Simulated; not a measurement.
Input (B2GP-PLYP/def2-TZVPD):

Input:
```yaml
crystal:
  periodic: [false, false, false]
  atoms:
    - {symbol: C, position_ang: [-0.01757571, 0.09245593, 1.57136089]}
    - {symbol: C, position_ang: [-0.00253030, 0.02041354, 0.22468106]}
    - {symbol: H, position_ang: [-0.01957867, -0.94890930, 1.97860204]}
    - {symbol: C, position_ang: [0.00393210, 1.27502722, -0.63260020]}
    - {symbol: H, position_ang: [-0.00533690, 2.15164792, 0.01652705]}
    - {symbol: H, position_ang: [0.89047130, 1.33342414, -1.28748007]}
    - {symbol: H, position_ang: [-0.86819721, 1.32921117, -1.30690294]}
    - {symbol: C, position_ang: [0.00994611, -1.24288159, -0.63099270]}
    - {symbol: H, position_ang: [0.00510366, -2.13392940, 0.00074878]}
    - {symbol: H, position_ang: [-0.86054684, -1.30287082, -1.30779127]}
    - {symbol: H, position_ang: [0.89545144, -1.29866425, -1.28839789]}
basis:
  gaussian:
    orbitals: def2-TZVPD
hamiltonian:
  xc: {name: B2GP-PLYP}
total_charge: -1
magnetization: {spin_polarized: false}
correlation: {electrons: outside_noble_gas}
```

End of the output:

```
WARN dft: RAYON_NUM_THREADS=4 ignored (pool sized by the plan → 4); use --threads N
Functional definition: B2GP-PLYP
integrals: 0.39 GiB planned
1464 factors; integrals over basis functions are off by at most 1.2e-3 eV
mean field: 1.18 GiB planned
mean field evaluation 1: about -4245.1086 eV, gradient 3.5e1 eV
mean field evaluation 2: about -4245.1114 eV, gradient 3.5e1 eV
mean field evaluation 4: about -4248.6587 eV, gradient 5.1e0 eV
mean field evaluation 8: about -4248.7471 eV, gradient 4.5e-1 eV
mean field evaluation 16: about -4248.7488 eV, gradient 3.3e-4 eV
mean field -4248.74875046 eV, -156.1386366740 hartree, gradient 3.9e-6 eV, S^2 0.000000; 0 other end points of the search recorded, 0 dependent functions left out
4 core orbitals not correlated
reference -4248.74889639 eV, -156.1386420367 hartree; 12, 12 occupied and 195, 195 virtual orbitals, 1464 factors
second order -21.53801867 eV of doubles, -0.00000000 eV of singles
Total energy: -4256.50258311 eV, -156.4235847681 hartree
```
